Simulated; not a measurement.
Input (CCSD(T)/STO-3G):

Input:
```yaml
crystal:
  periodic: [false, false, false]
  atoms:
    - {symbol: C, position_ang: [-0.01241639, 1.32206426, -0.15805984]}
    - {symbol: O, position_ang: [0.00414915, 0.05348056, 0.61048173]}
    - {symbol: C, position_ang: [0.00797392, -1.09297501, -0.17315524]}
    - {symbol: H, position_ang: [0.86116398, 1.24654712, -0.85628355]}
    - {symbol: H, position_ang: [-0.89501764, 1.23163680, -0.84304143]}
    - {symbol: H, position_ang: [0.02047670, -1.98820923, 0.47696201]}
    - {symbol: H, position_ang: [-0.88196323, -1.15369441, -0.83042416]}
    - {symbol: H, position_ang: [0.88880180, -1.13866028, -0.84377624]}
basis:
  gaussian:
    orbitals: STO-3G
total_charge: -1
magnetization: {spin_polarized: false}
correlation: {method: ccsd_t, electrons: outside_noble_gas}
```

Output:

```
Functional definition: HF
integrals: 0.00 GiB planned
278 factors; integrals over basis functions are off by at most 3.4e-5 eV
mean field: 0.05 GiB planned
mean field evaluation 1: about -4114.5143 eV, gradient 2.1e1 eV
mean field evaluation 2: about -4114.7298 eV, gradient 2.1e1 eV
mean field evaluation 4: about -4116.4740 eV, gradient 1.8e0 eV
mean field evaluation 8: about -4116.4944 eV, gradient 3.5e-2 eV
mean field evaluation 16: about -4116.2771 eV, gradient 3.0e-1 eV
mean field -4116.49442833 eV, -151.2783799811 hartree, gradient 1.1e-6 eV, S^2 0.000000; 0 other end points of the search recorded, 0 dependent functions left out
3 core orbitals not correlated
reference -4116.49442833 eV, -151.2783799811 hartree; 10, 10 occupied and 7, 7 virtual orbitals, 278 factors
second order -3.44613619 eV of doubles, -0.00000000 eV of singles
coupled cluster: 0.05 GiB planned
cycle   1  -4.21299982 eV  change   -7.7e-1 eV  update   6.8e-2
cycle   2  -4.57061703 eV  change   -3.6e-1 eV  update   2.5e-2
cycle   3  -4.60685308 eV  change   -3.6e-2 eV  update   6.8e-3
cycle   4  -4.60997637 eV  change   -3.1e-3 eV  update   2.6e-3
cycle   5  -4.60956079 eV  change    4.2e-4 eV  update   7.6e-4
cycle   6  -4.60940907 eV  change    1.5e-4 eV  update   3.1e-4
cycle   7  -4.60929991 eV  change    1.1e-4 eV  update   1.2e-4
cycle   8  -4.60929094 eV  change    9.0e-6 eV  update   3.4e-5
cycle   9  -4.60930786 eV  change   -1.7e-5 eV  update   9.4e-6
perturbative correction -0.05342838 eV, -0.0019634567 hartree
Total energy: -4121.15716457 eV, -151.4497323772 hartree
```

It need not be the lowest isomer of its formula. Whether it binds its extra electron was not tested at this geometry.
